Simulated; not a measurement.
Input (CCSD(T)/aug-cc-pVDZ):

Input:
```yaml
crystal:
  periodic: [false, false, false]
  atoms:
    - {symbol: C, position_ang: [0.59753466, 1.74308735, 0.00415876]}
    - {symbol: C, position_ang: [0.59953286, 0.40913995, 0.00070042]}
    - {symbol: C, position_ang: [-0.59953286, -0.40913995, -0.00070042]}
    - {symbol: C, position_ang: [-0.59753466, -1.74308735, -0.00415876]}
    - {symbol: H, position_ang: [1.51677473, 2.31296276, 0.00508382]}
    - {symbol: H, position_ang: [-0.32918900, 2.30525528, 0.00617206]}
    - {symbol: H, position_ang: [1.54641423, -0.12382865, -0.00124931]}
    - {symbol: H, position_ang: [-1.54641423, 0.12382865, 0.00124931]}
    - {symbol: H, position_ang: [0.32918900, -2.30525528, -0.00617206]}
    - {symbol: H, position_ang: [-1.51677473, -2.31296276, -0.00508382]}
basis:
  gaussian:
    orbitals: aug-cc-pVDZ
total_charge: 1
magnetization: {spin_polarized: true, initial_magnetization: 1}
correlation: {method: ccsd_t, electrons: outside_noble_gas}
```

End of the output:

```
WARN dft: RAYON_NUM_THREADS=4 ignored (pool sized by the plan → 4); use --threads N
Functional definition: HF
integrals: 0.66 GiB planned
1458 factors; integrals over basis functions are off by at most 5.6e-4 eV
mean field: 0.71 GiB planned
mean field evaluation 1: about -4204.2548 eV, gradient 2.7e1 eV
mean field evaluation 2: about -4204.2587 eV, gradient 2.7e1 eV
mean field evaluation 4: about -4208.4202 eV, gradient 2.9e0 eV
mean field evaluation 8: about -4208.5635 eV, gradient 3.5e-1 eV
mean field evaluation 16: about -4208.4156 eV, gradient 2.9e0 eV
mean field evaluation 32: about -4205.1922 eV, gradient 1.8e-2 eV
mean field -4208.56786510 eV, -154.6620163727 hartree, gradient 8.7e-7 eV, S^2 0.888678; 1 other end points of the search recorded, 0 dependent functions left out
determinant -4208.56786510 eV, -154.6620163727 hartree, with singles and doubles -4223.42727139 eV, -155.2080894817 hartree
determinant -4205.19221710 eV, -154.5379635968 hartree, with singles and doubles -4220.66987845 eV, -155.1067571602 hartree
4 core orbitals not correlated
reference -4208.56786510 eV, -154.6620163727 hartree; 11, 10 occupied and 131, 132 virtual orbitals, 1458 factors
second order -13.37714316 eV of doubles, -0.00000000 eV of singles
coupled cluster: 1.85 GiB planned
cycle   1  -14.81126005 eV  change   -5.2e-1 eV  update   2.4e-2
cycle   2  -14.83072240 eV  change   -1.9e-2 eV  update   5.8e-3
cycle   3  -14.83311198 eV  change   -2.4e-3 eV  update   2.4e-3
cycle   4  -14.83415397 eV  change   -1.0e-3 eV  update   8.8e-4
cycle   5  -14.83492099 eV  change   -7.7e-4 eV  update   4.5e-4
cycle   6  -14.83542528 eV  change   -5.0e-4 eV  update   1.9e-4
cycle   7  -14.83556290 eV  change   -1.4e-4 eV  update   5.4e-5
cycle   8  -14.83559360 eV  change   -3.1e-5 eV  update   1.6e-5
cycle   9  -14.83559290 eV  change    7.1e-7 eV  update   5.9e-6
coupled cluster: 1.86 GiB planned
perturbative correction -0.55423191 eV, -0.0203676470 hartree
Total energy: -4223.95768991 eV, -155.2275820027 hartree
```

The determinant is spin-contaminated: <S^2> is 0.89 against 0.75 for a pure state.
